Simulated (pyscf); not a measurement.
`[CH3][CH2][B]=[O]` → `[BH]=[O]` + `[CH2]=[CH2]` (elimination; singlet surface; B–C, C–H broken, B–H formed). Optimised with ωB97X-D3(BJ)/def2-SVP in PySCF. MP2 and CC: frozen core, UHF for open shells. ΔMP2 is the change of the MP2 total energy from the triple- to the quadruple-zeta basis. Energies in kcal/mol from the reactant's lowest minimum found.

| level | barrier | reaction energy |
|---|---|---|
| ωB97X-D3(BJ)/def2-TZVP | 86.2 | +41.5 |
| PBE/def2-TZVP | 77.3 | +39.3 |
| r²SCAN/def2-TZVP | 80.2 | +40.5 |
| PBE0-D3(BJ)/def2-TZVP | 82.0 | +43.3 |
| MP2/def2-QZVPP | 88.0 | +39.4 |
| CCSD(T)/def2-TZVPP | 86.8 | +37.1 |
| CCSD(T)/def2-TZVPP + ΔMP2(QZVPP) | 86.7 | +37.1 |

Of the functionals in the table, ωB97X-D3(BJ) is closest to CCSD(T)/def2-TZVPP + ΔMP2(QZVPP) in the barrier (0.5 kcal/mol apart) and PBE least close (9.4 kcal/mol); that level has limits of its own. On the reactant side the descent ends with the methyl group eclipsed, which is the top of its rotation and not a second conformer, 2.5 kcal/mol over the lowest minimum found and 83.6 kcal/mol under the saddle at ωB97X-D3(BJ). At the saddle there is also a short B–C contact that neither side keeps. One saddle was located; it need not be the lowest between these sides. The CCSD(T) − MP2 part came from the unnamed code, without density fitting, on the same reference.
